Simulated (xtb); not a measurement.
**triplet C2H2O2S: GFN2-xTB (ddCOSMO toluene)**

We compute a structure relaxation of triplet C2H2O2S. 

Program for the calculation: xtb 6.7.1.

3 further runs of the same task are left out: 3 set aside as unsound or not needed.

### 1 Starting point

C2H2O2S has 7 atoms, charge 0, and is taken as a triplet. SMILES of the parent species: `OC1=C(O)S1`. The shape was relaxed beforehand at GFN2-xTB. This is one conformer, not always the lowest. The run starts from this shape.

Bond lengths: O1–C2 1.314 Å, C2–C3 1.286 Å, C3–O4 1.316 Å, C2–S5 1.875 Å, C3–S5 1.847 Å, O1–H6 0.967 Å, O4–H7 0.967 Å. Angles: O1–C2–C3 153.0°, O1–C2–S5 136.1°, C3–C2–S5 68.6°, C2–C3–O4 151.1°, C2–C3–S5 71.0°, O4–C3–S5 136.8°, C2–S5–C3 40.4°, C2–O1–H6 111.3°, C3–O4–H7 110.9°.

### 2 A structure relaxation at GFN2-xTB (ddCOSMO toluene)

The input, detailed.inp:

```
$opt
   hessian=lindh-d2
$end
```

The input, geo.gen:

```
7 C
 O C S H
   1  1     -1.37148700      0.47768800      1.25972400
   2  2     -0.54315300      0.17287600      0.28608200
   3  2      0.59132800     -0.22346600     -0.17130800
   4  1      1.67309300     -0.96719900     -0.08202600
   5  3     -0.30948100      0.68823000     -1.50171700
   6  4     -2.28368800      0.52633500      0.94230700
   7  4      2.30448800     -0.74256500     -0.77876200
```

Command:

```bash
$ xtb geo.gen --cosmo toluene --chrg 0 --uhf 2 --cma --cycles 100 --acc 0.3 -I detailed.inp --gfn 2 -o loose --parallel 1 | tee run.log
```

Standard output:

```text
* xtb version 6.7.1
[...]
      * Solvation model:               COSMO
        Solvent                        toluene
[...]
        Solvent mass                       7.8110E+01 g/mol
[...]
          :  # basis functions                  28          :
[...]
          :  # electrons                        28          :
[...]
          :  Hamiltonian                  GFN2-xTB          :
[...]
          :  net charge                          0          :
          :  unpaired electrons                  2          :
[...]
   *** convergence criteria satisfied after 14 iterations ***
[...]
   *** GEOMETRY OPTIMIZATION CONVERGED AFTER 16 ITERATIONS ***
[...]
   *** convergence criteria satisfied after 3 iterations ***
[...]
         ::                     SUMMARY                     ::
         :::::::::::::::::::::::::::::::::::::::::::::::::::::
         :: total energy             -16.543463788907 Eh    ::
         :: total w/o Gsasa/hb       -16.520310057544 Eh    ::
         :: gradient norm              0.002478656620 Eh/a0 ::
         :: HOMO-LUMO gap              3.139223075165 eV    ::
         ::.................................................::
         :: SCC energy               -16.642876986018 Eh    ::
         :: -> isotropic ES            0.039498666696 Eh    ::
         :: -> anisotropic ES         -0.000873078785 Eh    ::
         :: -> anisotropic XC         -0.000958301237 Eh    ::
         :: -> dispersion             -0.003964203506 Eh    ::
         :: -> Gsolv                  -0.032117197604 Eh    ::
         ::    -> Gelec               -0.008963466241 Eh    ::
         ::    -> Gsasa               -0.023153731363 Eh    ::
         ::    -> Ghb                  0.000000000000 Eh    ::
         ::    -> Gshift               0.000000000000 Eh    ::
[...]
        15        1.0000           -0.3181000              -8.6559 (HOMO)
        16                         -0.2027357              -5.5167 (LUMO)
[...]
     #   Z          covCN         q      C6AA      α(0)
     1   8 O        1.659    -0.365    20.190     6.066
     2   6 C        2.804     0.092    25.933     8.343
     3   6 C        2.804     0.092    25.942     8.344
     4   8 O        1.659    -0.366    20.208     6.068
     5  16 S        1.940    -0.172   148.325    20.498
     6   1 H        0.804     0.360     0.566     1.182
     7   1 H        0.804     0.359     0.567     1.182
[...]
molecular dipole:
                 x           y           z       tot (Debye)
 q only:        0.004       0.072       0.142
   full:        0.027      -0.115       0.008       0.301
molecular quadrupole (traceless):
[...]
          | TOTAL ENERGY              -16.543463788907 Eh   |
          | GRADIENT NORM               0.002478656620 Eh/α |
          | HOMO-LUMO GAP               3.139223075165 eV   |
           -------------------------------------------------
[...]
```

Standard error:

```text
normal termination of xtb
```

It took 0.53 s on 1 thread of Intel Xeon 6975P-C (Granite Rapids), shared host.

Steps, from the record of the run:

| step | energy from the first frame kept (eV) |
| --- | --- |
| 0 | 0.0000 |
| 1 | -0.5280 |
| 2 | -0.7773 |
| 3 | -0.9136 |
| 4 | -0.9529 |
| 5 | -1.0894 |
| 6 | -1.1495 |
| 7 | -1.1868 |
| 8 | -1.2338 |
| 9 | -1.2226 |
| 10 | -1.2728 |
| 11 | -1.2805 |
| 12 | -1.2880 |
| 13 | -1.2908 |
| 14 | -1.2916 |
| 15 | -1.2920 |

After the run. Bond lengths: O1–C2 1.339 Å, C2–C3 1.415 Å, C3–O4 1.341 Å, C2–S5 1.814 Å, C3–S5 1.811 Å, O1–H6 0.972 Å, O4–H7 0.971 Å. Angles: O1–C2–C3 130.8°, O1–C2–S5 130.3°, C3–C2–S5 66.9°, C2–C3–O4 130.9°, C2–C3–S5 67.2°, O4–C3–S5 130.7°, C2–S5–C3 45.9°, C2–O1–H6 110.4°, C3–O4–H7 110.1°.

### 3 What came out

Level: GFN2-xTB (ddCOSMO toluene).

```
                      quantity          value
       total energy at the end   -16.54346 Eh
                 dipole moment         0.30 D
   HOMO energy (partly filled)       -8.66 eV
                   LUMO energy       -5.52 eV
             dispersion energy  -10.41 kJ/mol
    solvent term in the energy   -84.3 kJ/mol
mean polarisability (D4 model)     51.7 bohr³
```

At the final geometry: Bond lengths: O1–C2 1.339 Å, C2–C3 1.415 Å, C3–O4 1.341 Å, C2–S5 1.814 Å, C3–S5 1.811 Å, O1–H6 0.972 Å, O4–H7 0.971 Å. Angles: O1–C2–C3 130.8°, O1–C2–S5 130.3°, C3–C2–S5 66.9°, C2–C3–O4 130.9°, C2–C3–S5 67.2°, O4–C3–S5 130.7°, C2–S5–C3 45.9°, C2–O1–H6 110.4°, C3–O4–H7 110.1°. The optimisation took 16 steps and changed the energy by -1.292 eV. Mulliken charges run from -0.37 on O4 to +0.36 on H6.
